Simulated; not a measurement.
Below is the output of a Python script on the program through its Python package that makes harmonic frequencies at the relaxed geometry of C₂H₂ClF, SMILES C=C(F)Cl. Write a script that gives it. Settings (for the species named): B3LYP, def2-SVP basis, multiplicity 1.

`c2h2clf.xyz`
```text
6

C    -0.26810    0.61110    0.13410
C     0.30700   -0.50090   -0.10910
F     1.61640   -0.49160   -0.29270
Cl   -0.47430   -1.97360   -0.19560
H     0.25090    1.57200    0.15260
H    -1.38980    0.71910    0.26440
```

Running `python freq_c2h2clf.py` prints:
```text
final positions (A) and the move of each atom
C    -0.31417    0.67781    0.12393    0.0817
C     0.31275   -0.47158   -0.10818    0.0299
F     1.62389   -0.55256   -0.29663    0.0615
Cl   -0.45331   -2.02217   -0.20235    0.0533
H     0.26489    1.60178    0.16339    0.0346
H    -1.39194    0.70282    0.27354    0.0188
mode  1     374.6 1/cm    46.45 meV
mode  2     434.9 1/cm    53.92 meV
mode  3     540.5 1/cm    67.02 meV
mode  4     693.3 1/cm    85.96 meV
mode  5     718.9 1/cm    89.13 meV
mode  6     849.7 1/cm   105.35 meV
mode  7     957.1 1/cm   118.67 meV
mode  8    1215.0 1/cm   150.64 meV
mode  9    1381.1 1/cm   171.24 meV
mode 10    1728.3 1/cm   214.29 meV
mode 11    3179.8 1/cm   394.24 meV
mode 12    3293.7 1/cm   408.37 meV
imaginary modes: 0  zero-point energy: 0.9526 eV
T (K)   F_vib (eV)   S_vib (meV/K)   C_vib (meV/K)
 298.1      0.9402        0.1479          0.3059
 398.1      0.9201        0.2541          0.4295
 498.1      0.8893        0.3611          0.5246
```

The script that was run (others could print the same):

`freq_c2h2clf.py`:
```python
"""Vibrations and zero-point energy of C2H2ClF."""

import dft as az
import numpy as np


def main() -> None:
    geometry = az.Crystal.molecule_from_extxyz("c2h2clf.xyz")

    calc = geometry.calculation()
    calc = calc.basis(gaussian="def2-SVP")
    calc = calc.functional("B3LYP")
    symbols = [site.symbol for site in geometry.cartesian_sites]
    start = np.array([site.position_ang for site in geometry.cartesian_sites], dtype=float)
    summary = calc.relax(force_tolerance=0.003).run(threads=1).report
    end = np.array(summary["positions_ang"])

    print("final positions (A) and the move of each atom")
    for symbol, xyz, old in zip(symbols, end, start):
        print(f"{symbol:2s} {xyz[0]:10.5f} {xyz[1]:10.5f} {xyz[2]:10.5f}   {np.linalg.norm(xyz - old):7.4f}")

    # same settings at the minimum
    minimum = az.Crystal.molecule()
    for symbol, place in zip(symbols, end):
        minimum = minimum.atom(symbol, place.tolist())
    vibrating = (
        minimum.calculation()
        .basis(gaussian="def2-SVP")
        .functional("B3LYP")
        .phonons(temperatures=(298.15, 498.15, 100))
    )
    vib = vibrating.run(threads=1).report["vibrations"]
    sums = vib["harmonic_sums"]
    modes = [m["omega_inv_cm"] for m in sums["modes_at_gamma"] if m["rigid_motion"] == "no"]
    for number, w in enumerate(modes, start=1):
        print(f"mode {number:2d} {w:9.1f} 1/cm {w / 8065.544 * 1000:8.2f} meV")
    print("imaginary modes:", sum(w < 0 for w in modes), " zero-point energy:", round(sums["zero_point_energy_ev"], 4), "eV")
    print("T (K)   F_vib (eV)   S_vib (meV/K)   C_vib (meV/K)")
    for row in zip(sums["temperatures_k"], sums["vibrational_free_energy_ev"], vib["entropy_ev_per_k"], vib["heat_capacity_ev_per_k"]):
        print(f"{row[0]:6.1f} {row[1]:11.4f} {1000 * row[2]:13.4f} {1000 * row[3]:15.4f}")


if __name__ == "__main__":
    main()
```

What to keep in mind:
- The frequencies are harmonic and unscaled, in a modest basis.
- b3lyp holds the VWN-RPA fit, as in Gaussian; the form of ORCA and Turbomole is b3lyp5.
- Hardware and time: 65 s on 1 thread of Arm Neoverse V1, with other jobs on the host, peak memory 0.21 GiB.
